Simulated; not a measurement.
Band gap of hexagonal-diamond C (model structure) at several levels of theory

No measured value is used here.

```csv
level (code),value (eV),cell (Å³/atom)
LDA,3.03,5.52
PBE,3.36,5.71
PBEsol,3.06,5.63
PBE-D3(BJ),3.31,5.64
PBE-D4,3.31,5.64
r²SCAN,3.60,5.66
PBE0,5.13,5.66
```

Computed values are for a static lattice.  LDA, PBE, PBEsol, PBE-D3(BJ), PBE-D4, r²SCAN, PBE0: the gap is read on the k mesh or supercell of the run alone and can be too large. Values are at the level's own equilibrium cell; PBE0 at the r²SCAN cell. K meshes differ between the levels. The program's density-functional and Hartree–Fock values are scalar-relativistic unless marked +SOC, with PAW data made under PBE.

A model structure was made by putting elements into a prototype or built by hand; here it ended with the formula and space group of a phase in our tables.

The program is a code for electronic structure.
